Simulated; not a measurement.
Input (CCSD(T)/STO-3G):

Input:
```yaml
crystal:
  periodic: [false, false, false]
  atoms:
    - {symbol: C, position_ang: [-0.01039700, 0.04948473, 0.04581695]}
    - {symbol: C, position_ang: [0.04562202, 0.74152005, 1.29268063]}
    - {symbol: C, position_ang: [-0.01671205, -0.74121037, 1.32473380]}
    - {symbol: C, position_ang: [0.71188699, 0.03234486, -1.25579947]}
    - {symbol: C, position_ang: [-0.80282912, 0.06363022, -1.21668527]}
    - {symbol: H, position_ang: [0.72740551, 1.45715498, 1.72579549]}
    - {symbol: H, position_ang: [-0.95012484, -1.21444087, 1.61781362]}
    - {symbol: H, position_ang: [0.87066798, -1.30201312, 1.60781105]}
    - {symbol: H, position_ang: [1.18804037, -0.89298083, -1.55656501]}
    - {symbol: H, position_ang: [1.23209161, 0.93132286, -1.56122286]}
    - {symbol: H, position_ang: [-1.33361655, -0.83962603, -1.48896764]}
    - {symbol: H, position_ang: [-1.29988894, 0.98596608, -1.48914431]}
basis:
  gaussian:
    orbitals: STO-3G
magnetization: {spin_polarized: true, initial_magnetization: 1}
correlation: {method: ccsd_t, electrons: outside_noble_gas}
```

Output:

```
Functional definition: HF
integrals: 0.01 GiB planned
444 factors; integrals over basis functions are off by at most 4.1e-5 eV
mean field: 0.08 GiB planned
mean field evaluation 1: about -5194.0872 eV, gradient 1.2e1 eV
mean field evaluation 2: about -5194.3166 eV, gradient 1.2e1 eV
mean field evaluation 4: about -5196.0270 eV, gradient 1.6e0 eV
mean field evaluation 8: about -5196.0776 eV, gradient 3.6e-4 eV
mean field evaluation 16: about -5195.8216 eV, gradient 1.6e0 eV
mean field -5196.07575940 eV, -190.9522621314 hartree, gradient 1.7e-6 eV, S^2 0.765443; 0 other end points of the search recorded, 0 dependent functions left out
5 core orbitals not correlated
reference -5196.07575940 eV, -190.9522621314 hartree; 14, 13 occupied and 13, 14 virtual orbitals, 444 factors
second order -6.59936105 eV of doubles, -0.00000000 eV of singles
coupled cluster: 0.09 GiB planned
cycle   1  -7.90340611 eV  change    -1.3e0 eV  update   8.2e-2
cycle   2  -8.49526639 eV  change   -5.9e-1 eV  update   3.3e-2
cycle   3  -8.55655845 eV  change   -6.1e-2 eV  update   9.2e-3
cycle   4  -8.56222731 eV  change   -5.7e-3 eV  update   3.8e-3
cycle   5  -8.56321138 eV  change   -9.8e-4 eV  update   1.6e-3
cycle   6  -8.56310735 eV  change    1.0e-4 eV  update   5.4e-4
cycle   7  -8.56310751 eV  change   -1.7e-7 eV  update   1.6e-4
cycle   8  -8.56315538 eV  change   -4.8e-5 eV  update   7.2e-5
cycle   9  -8.56313587 eV  change    2.0e-5 eV  update   3.2e-5
perturbative correction -0.08911536 eV, -0.0032749291 hartree
Total energy: -5204.72801064 eV, -191.2702264996 hartree
```

It need not be the lowest isomer of its formula.
